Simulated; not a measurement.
Input file for the program: R-PBE/def2-TZVPPD on CH5N (SMILES CN) with ghost functions, monomers drawn apart or pushed together. Files ending in .json are basis or fitting sets from the Basis Set Exchange.

Input:
```yaml
crystal:
  periodic: [false, false, false]
  atoms:
    - {symbol: C, position_ang: [-0.18768639, 0.56456699, 3.22754444]}
    - {symbol: N, position_ang: [0.36186478, -0.70412611, 2.75300653]}
    - {symbol: H, position_ang: [-1.20554574, 0.67606226, 2.85124218]}
    - {symbol: H, position_ang: [0.39889647, 1.38549832, 2.81272771]}
    - {symbol: H, position_ang: [-0.21286037, 0.68086669, 4.31956952]}
    - {symbol: H, position_ang: [-0.17445844, -1.48756728, 3.10481109]}
    - {symbol: H, position_ang: [1.31612223, -0.82788159, 3.06799051]}
basis:
  gaussian:
    orbitals: def2-TZVPPD.json
    ghost_atoms:
      - {symbol: Cl, position_ang: [0.01282134, -0.03239786, 0.03733617]}
      - {symbol: H, position_ang: [-0.19402294, 0.39193643, -1.15764732]}
hamiltonian:
  xc: {name: PBE}
scf: {lower_state_search: off}
```

Program output:

```
WARN dft: RAYON_NUM_THREADS=1 ignored (pool sized by the plan → 1); use --threads N
Functional definition: PBE
these checks for a lower state are left out or cut short: stability, starts, cluster_reference, orbital_swaps, neighbouring_geometries, increment
integrals: 0.12 GiB planned
1023 factors; their error is unknown
mean field: 0.95 GiB planned
mean field evaluation 1: about -2595.8022 eV, gradient 6.9e1 eV
mean field evaluation 2: about -2563.0591 eV, gradient 1.3e2 eV
mean field evaluation 4: about -2605.7272 eV, gradient 1.2e1 eV
mean field evaluation 8: about -2606.0233 eV, gradient 2.1e-1 eV
mean field evaluation 16: about -2606.0024 eV, gradient 6.6e-5 eV
mean field -2606.00241177 eV, -95.7688222206 hartree, gradient 1.4e-6 eV, S^2 0.000000; 0 other end points of the search recorded, 0 dependent functions left out
reference -2606.00245716 eV, -95.7688238889 hartree; 9, 9 occupied and 218, 218 virtual orbitals, 1023 factors
Total energy: -2606.00245716 eV, -95.7688238889 hartree
Checks for a lower state left out: stability, starts, cluster_reference, orbital_swaps, neighbouring_geometries, increment
```

The run converged.

Cost: about 3 core-seconds (a rough figure).
